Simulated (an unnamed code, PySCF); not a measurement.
System: C2H11NSi2 (charge 0, singlet). SMILES: C[SiH](C)N[SiH3]
Structure (B3LYP-D3(BJ)/def2-TZVP (unnamed code) minimum search):
```
Si
N 1 1.7377
H 2 1.0104 1 115.96
Si 2 1.7270 3 114.41 1 176.07
H 4 1.4820 2 107.77 3 4.56
H 4 1.4836 5 109.05 2 -121.55
H 4 1.4849 5 108.78 6 -116.06
H 1 1.4891 2 110.31 3 63.76
C 1 1.8706 8 109.07 2 -118.19
H 9 1.0920 1 111.78 8 60.63
H 9 1.0921 10 108.10 1 -122.96
H 9 1.0922 10 107.52 11 -116.16
C 1 1.8717 8 107.64 2 120.73
H 13 1.0922 1 110.93 8 177.29
H 13 1.0927 14 107.88 1 -121.97
H 13 1.0928 14 108.26 15 -116.07
```


Quantity: enthalpy of formation at 298 K (from the atomisation energy, B3LYP-D3(BJ)/def2-TZVP harmonic zero-point and thermal terms from PySCF, and the atoms' enthalpies of formation in the G2/97 table, which holds older values for B and Si; no spin-orbit terms, and no core term in the frozen-core levels), in kcal/mol. Cores are frozen in the correlated levels unless marked. UHF or UKS for open shells. No spin-orbit coupling. Non-relativistic. The coupled-cluster limit lacks core correlation, which all-electron functionals hold. CBS(X,Y): correlation extrapolated as X^-3; Hartree-Fock from the larger set.

| level | program | enthalpy of formation at 298 K (kcal/mol) |
|---|---|---|
| HF/6-31G* | unnamed code | 304.2 |
| HF/aug-cc-pV(D+d)Z | unnamed code | 307.1 |
| BLYP/def2-TZVPD | unnamed code | -19.3 |
| PBE0-D3(BJ)/def2-TZVPD | unnamed code + dftd3 | -41.6 |

### Question
Estimate the value at CCSD(T)/CBS(cc-pV(T+d)Z,cc-pV(Q+d)Z) as computed with the unnamed code.

### Answer
-50.3 kcal/mol
